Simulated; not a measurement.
## One arrangement of a pair

The pair of H$_{2}$O (SMILES O, atoms 1–3) and OCS (SMILES O=C=S, atoms 4–6), both closed shells, in one local arrangement (a lower one may exist), relaxed at PBE0-D4/def2-TZVP:

```
atom    x (Å)    y (Å)    z (Å)
  O1  -0.0678   0.2977  -1.5029
  H2  -0.6561  -0.4028  -1.2108
  H3   0.2560   0.0167  -2.3612
  O4  -0.7234  -0.7909   1.2312
  C5   0.0659  -0.0534   1.6389
  S6   1.1254   0.9326   2.2050
```

Program: an electronic-structure code. Basis: def2-TZVPPD, with def2-QZVPPD for the basis limit. Cores are frozen in the correlated methods. B3LYP uses VWN-RPA correlation. Extrapolation: Hartree–Fock as exp(−7.88 √X), correlation as X^−2.97. Interaction energies count from these two fragments, frozen as in the pair, with the counterpoise correction; negative means bound.

(1) What is the interaction energy by CCSD(T) at an estimated basis limit (MP2 extrapolated from triple and quadruple zeta, plus CCSD(T) − MP2 in triple zeta)? (To be estimated.)

(2) Which atoms make the shortest contact between the fragments?

T1 diagnostic: at most 0.021.

Answers

(1) Computed: -7.7 kJ/mol. Hartree–Fock alone gives -2.9 kJ/mol at the basis limit. It counts from the two fragments frozen as in the pair.

The same quantity by other methods in triple zeta, and each one's difference from that estimate:
```tsv
method	E_int (kJ/mol)	difference
PBE-D4	-7.5	0.2
revPBE-D4	-6.5	1.2
BLYP-D4	-6.9	0.7
r2SCAN-D4	-8.1	-0.4
B97M-V	-7.4	0.3
PBE0-D4	-7.4	0.3
B3LYP-D4	-7.7	0.0
HSE06-D4	-7.4	0.3
wB97X-V	-7.6	0.1
wB97M-V	-7.5	0.1
B2PLYP	-5.0	2.7
HF	-2.9	4.8
MP2	-6.5	1.1
CCSD	-6.1	1.6
CCSD(T)	-6.8	0.9
```
Differences are method less estimate.

(2) H2 and O4, 2.47 Å apart.

Basis-set superposition shift (counterpoise-corrected less uncorrected): CCSD(T) 1.4; MP2 1.4; HF 0.1; PBE0-D4 0.1; wB97M-V 0.1 kJ/mol.

For scale, one of the runs: CCSD(T)/def2-TZVPPD, 202 basis functions, launched by `dft run in.yaml --threads 4 --pin off --events-out ev --progress --plain --max-ram 9574MiB`. Hardware: 4 CPU threads of an Arm Neoverse V2, shared host. Wall time 30 s; peak host memory 2.6 GiB.
